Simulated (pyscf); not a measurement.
A first-order saddle from PySCF, ωB97X-D3(BJ)/def2-SVP:

```xyz
10

Be     1.0475    -1.2945     0.0936
O      0.9049    -0.0323     1.0086
O      1.8663    -2.3967    -0.3085
H      1.2278     0.8316     1.8839
H      2.7412    -2.6670    -0.0286
Si    -0.5972     0.6673     0.7571
Cl     0.6306     2.0397     2.5336
Cl    -2.1344     0.2941     2.0149
Cl    -0.9294    -0.9418    -0.7227
Cl    -0.8045     2.2812    -0.4411
```
Charge 0, spin multiplicity 1.

Surface: singlet, charge 0. Lowest wavenumbers (cm⁻¹): 884i, 39, 110, 122, 164.

### Question
Name the species on either side of this saddle.

### Answer
HO–Be–Cl (SMILES [OH][Be][Cl]) + HO–Si(Cl)(Cl)–Cl (SMILES O[Si](Cl)(Cl)Cl) ⇌ HO–Be–O–Si(Cl)(Cl)–Cl (SMILES [OH][Be][O][Si](Cl)(Cl)Cl) + HCl (SMILES Cl), a multi-bond step read from left to right: Be–Cl, H–O, Cl–Si broken and Be–O, Cl–H, Cl–Si formed. At ωB97M-D3(BJ)/def2-TZVP it lies +15.2 kcal/mol from the left side and +17.4 kcal/mol from the right (each side as separated species at the lowest structures found; that of HO–Be–O–SiCl3 keeps two small imaginary modes, 29i and 27i cm⁻¹, so it is not a true minimum). On the reactant side the descent ends in an adduct with a Be–O contact, 14.6 kcal/mol under the separated species and 26.8 kcal/mol under the saddle at ωB97X-D3(BJ)/def2-TZVP. On the product side the descent ends in an adduct with a Be–Cl contact (not fully relaxed), 4.7 kcal/mol under the separated species and 18.7 kcal/mol under the saddle at ωB97X-D3(BJ)/def2-TZVP. What is counted as formed (Be–O) is already present as a longer contact in the reactant adduct; forming that adduct is a step of its own. At ωB97X-D3(BJ)/def2-TZVP the barrier from the zero used here is 12.3 kcal/mol. One saddle was located; it need not be the lowest between these sides.
